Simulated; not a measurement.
# CCSD(T) against full CI for several species

Each species is computed at the geometry given (Å), with frozen cores, in the program: RHF-CCSD(T) for singlets, UHF-CCSD(T) otherwise, and full CI in the same basis. The program picks the determinant by a search with trial CCSD, so it needn't be the lowest Hartree–Fock solution. States: BeH3 doublet B2, HSiBe doublet A'', NS⁺ singlet Σ⁺, HB–AlH singlet A', BeN quartet Σ⁻ or Δ. Cases whose determinant has another symmetry than full CI's state, or lies over 0.5 eV above the lowest of its kind, whose (Q) step broke down or whose higher cluster runs on it stay over 0.1 eV above full CI weren't drawn.

Question: Judging by size, spin and bonding and the diagnostics given, rank them by the size of CCSD(T)'s error in total energy against full CI in the same basis, smallest first (an estimate).
A. HB–AlH, singlet, 6-31G: B 0.000 -0.215 1.452; Al 0.000 0.138 -0.573; H 0.000 0.389 2.486; H 0.000 -1.780 -2.730. T1 0.062, (T) -246 meV in a correlation energy of -4.45 eV
B. BeN, quartet, cc-pVDZ: N 0.000 0.000 0.000; Be 0.000 0.000 1.605. T1 0.024, (T) -83 meV in a correlation energy of -3.70 eV
C. HSiBe, doublet, 6-31G: Si 0.000 -0.010 1.037; Be 0.000 -0.241 -3.103; H 0.000 2.439 -1.139. T1 0.118, (T) -24 meV in a correlation energy of -1.94 eV
D. BeH₃, doublet, 6-31++G**: Be 0.000 0.000 0.000; H 1.425 0.014 0.000; H -0.725 1.227 -0.003; H -0.700 -1.242 0.003. T1 0.025, (T) -31 meV in a correlation energy of -2.15 eV
E. NS⁺, singlet, 6-31G: N 0.000 0.000 0.000; S 0.000 0.000 1.486. T1 0.023, (T) -263 meV in a correlation energy of -6.21 eV

Answer: D (11.7 meV), B (25.7 meV), C (32.8 meV), A (42.8 meV), E (89.7 meV).

| species | basis | correlated electrons | CCSD(T) − full CI (meV) | CCSDT(Q) − full CI (meV) | unpaired electrons (full CI) | T1 | ⟨S²⟩ of the determinant |
| --- | --- | --- | --- | --- | --- | --- | --- |
| BeH3, doublet | 6-31++G** | 5 | 11.7 | -0.2 | 1.03 | 0.025 | 0.81 |
| BeN, quartet | cc-pVDZ | 7 | 25.7 | -1.7 | 3.02 | 0.024 | 3.76 |
| HSiBe, doublet | 6-31G | 7 | 32.8 | 3.0 | 2.64 | 0.118 | 1.95 |
| HB–AlH, singlet | 6-31G | 8 | 42.8 | 0.2 | 1.08 | 0.062 | 0.00 |
| NS⁺, singlet | 6-31G | 10 | 89.7* | -4.0 | 0.22 | 0.023 | 0.00 |

Unpaired electrons are Σ n²(2−n)² over natural occupations; an open shell counts its own unpaired electrons too. Frozen cores follow each run's orbitals, which moves totals by a few meV. No single determinant describes HSiBe, doublet well, by full CI's occupations. No single determinant describes HB–AlH, singlet well, by full CI's occupations. RHF is unstable for NS⁺, singlet in 6-31G: UHF reaches ⟨S²⟩ = 1.01. RHF is unstable for HB–AlH, singlet in 6-31G: UHF reaches ⟨S²⟩ = 1.32. An asterisk marks runs whose energy the program itself flagged as in doubt.

Run times: 10 timed runs behind this (inputs of 2 to 4 atoms) took 0.36 s to 2.1 min of wall time each (median 15 s), on one thread of AMD EPYC 7B13 or Arm Neoverse V2. Among them: CCSD(T)/cc-pVDZ (2 atoms), 0.87 s; CCSD(T)/6-31++G** (4 atoms), 1.2 s; CCSD(T)/6-31G (3 runs, 2 to 4 atoms), 0.36 to 6.5 s each. Launch command: `dft run in.yaml --threads 1 --pin off --events-out ev --progress --plain --max-ram 2393MiB`. Each time covers all that its run computed. The hosts were shared, and the program was a development build.
